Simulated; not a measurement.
Geometry (Å), basis def2-TZVPD:
```xyz
6

C     -0.00042    -0.00054     0.66960
C      0.00042     0.00054    -0.66960
Cl     0.00446     1.45010     1.59086
Cl    -0.00646    -1.45268     1.58850
Cl    -0.00446    -1.45010    -1.59086
Cl     0.00646     1.45268    -1.58850
```

Output of a run of the program:

```
WARN dft: RAYON_NUM_THREADS=4 ignored (pool sized by the plan → 4); use --threads N
Functional definition: LC-wPBE
integrals: 0.39 GiB planned
1468 factors; their error is unknown
integrals: 0.43 GiB planned
466 factors; integrals over basis functions are off by at most 8.4e-5 eV
mean field: 2.12 GiB planned
mean field evaluation 1: about -52149.7308 eV, gradient 1.6e1 eV
mean field evaluation 2: about -52150.3837 eV, gradient 7.3e0 eV
mean field evaluation 4: about -52150.5108 eV, gradient 1.1e0 eV
mean field evaluation 8: about -52150.5088 eV, gradient 2.0e-1 eV
mean field evaluation 16: about -52150.5089 eV, gradient 6.2e-5 eV
mean field -52150.50888498 eV, -1916.4958526384 hartree, gradient 2.9e-5 eV, S^2 0.000000; 0 other end points of the search recorded, 0 dependent functions left out
the calculation of the forces begins
reference -52150.50888499 eV, -1916.4958526389 hartree; 40, 40 occupied and 218, 218 virtual orbitals, 1468 factors
Total energy: -52150.50888499 eV, -1916.4958526389 hartree
Atom 0 at    -0.000423    -0.000543     0.669601 Å, force     0.000042     0.000054    -0.066818 eV/Å
Atom 1 at     0.000423     0.000543    -0.669601 Å, force    -0.000042    -0.000054     0.066818 eV/Å
Atom 2 at     0.004455     1.450103     1.590856 Å, force    -0.001716    -0.512243    -0.335463 eV/Å
Atom 3 at    -0.006461    -1.452681     1.588496 Å, force     0.002139     0.512786    -0.334630 eV/Å
Atom 4 at    -0.004455    -1.450103    -1.590856 Å, force     0.001716     0.512243     0.335463 eV/Å
Atom 5 at     0.006461     1.452681    -1.588496 Å, force    -0.002139    -0.512786     0.334630 eV/Å
Dipole moment:    -0.000000     0.000000    -0.000000 e Å
```

### Question
Write an input that produces this run.

### Answer
One answer among several that fit: 
Input:
```yaml
crystal:
  periodic: [false, false, false]
  atoms:
    - {symbol: C, position_ang: [-0.00042255, -0.00054284, 0.66960135]}
    - {symbol: C, position_ang: [0.00042255, 0.00054284, -0.66960135]}
    - {symbol: Cl, position_ang: [0.00445506, 1.45010322, 1.59085632]}
    - {symbol: Cl, position_ang: [-0.00646139, -1.45268069, 1.58849617]}
    - {symbol: Cl, position_ang: [-0.00445506, -1.45010322, -1.59085632]}
    - {symbol: Cl, position_ang: [0.00646139, 1.45268069, -1.58849617]}
basis:
  gaussian:
    orbitals: def2-TZVPD
hamiltonian:
  xc: {name: LC-wPBE}
output: {forces: true}
```
